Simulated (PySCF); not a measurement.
Isomers of C4H6. All species are isolated molecules in the gas phase. One relaxed conformer stands for each flexible species; it need not be the lowest. Strings in code marks are SMILES.

The HOMO–LUMO gap from two functionals at the same geometries (B3LYP-D3(BJ)/def2-TZVP), both in PySCF: PBE-D3(BJ)/def2-TZVP and TPSSh-D3(BJ)/def2-TZVP. 

```csv
species,TPSSh-D3(BJ)/def2-TZVP (eV)
`C1[C@H]2C[C@@H]12`,7.83
`C1(C=C1)C`,6.24
`C1=CCC1`,6.56
`CC#CC`,7.64
`C#CCC`,7.60
`C(C)=C=C`,6.53
```

Task: What does PBE-D3(BJ)/def2-TZVP give for each?

Result: 
- `C1[C@H]2C[C@@H]12`: 6.77
- `C1(C=C1)C`: 5.13
- `C1=CCC1`: 5.48
- `CC#CC`: 6.58
- `C#CCC`: 6.49
- `C(C)=C=C`: 5.42
Over these rows, drawn at random from the members with no instability flagged (it was tested for open shells, ions and some series alone), PBE minus TPSSh-D3(BJ): mean -1.09 eV, from -1.11 eV to -1.06 eV.
